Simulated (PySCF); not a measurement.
Several species in one continuum solvent.

Level: wB97X-D/pcSseg-2 in PySCF, non-relativistic, each on one gas-phase PBE0-D3(BJ)/def2-TZVP geometry that isn't relaxed in the solvent. The solvent is an IEF-PCM continuum (cavity from Bondi-type radii × 1.2). Specific hydrogen bonds and non-electrostatic terms are outside this model. Spin–orbit coupling is left out although an atom past zinc is present.

Question: Order them by E(solvent) − E(gas) in chloroform (ε = 4.711), most negative first (kJ/mol).
A. `[CH3:1][CH2:2][NH:3][CH:4]=[O:5]` with C1–C2–N3–C4 105°, C2–N3–C4–O5 3°
B. `[CH3:1][CH:2]([CH3:3])[SH:4]` with C1–C2–S4–H -63°
C. `[CH3:1][O:2][C:3](=[O:4])[O:5][CH3:6]` with C1–O2–C3–O4 0°, O2–C3–O5–C6 180° (dimethyl carbonate)
D. trans-1,2-difluoroethene, `F/C=C/F`
E. `Brc1cn[nH]c1`
F. `[Cl:1][C:2]1=[CH:3][CH2:4][CH2:5][CH2:6]1` with C2–C3–C4–C5 13°, C3–C4–C5–C6 -21°, C4–C5–C6–C2 20°, Cl1–C2–C6–C5 170° (1-chlorocyclopentene)

Answer: A (-25.1), E (-22.4), C (-17.9), B (-9.5), D (-8.2), F (-6.4).

```json
{"SMILES": "CCNC=O", "charge": "0", "ΔE (kJ/mol)": "-25.1", "polarisation term (kJ/mol)": "-29.5", "HOMO shift (eV)": "+0.01", "dipole gas (D)": "4.00", "dipole solvent (D)": "4.93", "atoms": "12"}
{"SMILES": "Brc1cn[nH]c1", "charge": "0", "ΔE (kJ/mol)": "-22.4", "polarisation term (kJ/mol)": "-25.2", "HOMO shift (eV)": "+0.01", "dipole gas (D)": "2.52", "dipole solvent (D)": "3.14", "atoms": "9"}
{"SMILES": "COC(=O)OC", "charge": "0", "ΔE (kJ/mol)": "-17.9", "polarisation term (kJ/mol)": "-19.4", "HOMO shift (eV)": "-0.20", "dipole gas (D)": "0.44", "dipole solvent (D)": "0.54", "atoms": "12"}
{"SMILES": "CC(C)S", "charge": "0", "ΔE (kJ/mol)": "-9.5", "polarisation term (kJ/mol)": "-10.7", "HOMO shift (eV)": "-0.07", "dipole gas (D)": "1.76", "dipole solvent (D)": "2.22", "atoms": "12"}
{"SMILES": "F/C=C/F", "charge": "0", "ΔE (kJ/mol)": "-8.2", "polarisation term (kJ/mol)": "-8.8", "HOMO shift (eV)": "+0.11", "dipole gas (D)": "0.00", "dipole solvent (D)": "0.00", "atoms": "6"}
{"SMILES": "ClC1=CCCC1", "charge": "0", "ΔE (kJ/mol)": "-6.4", "polarisation term (kJ/mol)": "-7.1", "HOMO shift (eV)": "+0.03", "dipole gas (D)": "1.95", "dipole solvent (D)": "2.41", "atoms": "13"}
```

Over the 6 neutral species the correlation coefficient of ΔE with the squared gas-phase dipole is -0.69. The polarisation term is half the interaction of the solute with the induced surface charges.

wB97X-D is run here without its empirical dispersion term; that term would change no orbital, density or response property at a fixed geometry.

Cost: 12 timed runs behind this (wB97X-D/pcSseg-2 NMR shielding; inputs of 6 to 13 atoms) needed 15 to 98 s of wall time each (median 54 s), on one thread of various Arm Neoverse processors. The hosts were shared with other jobs.
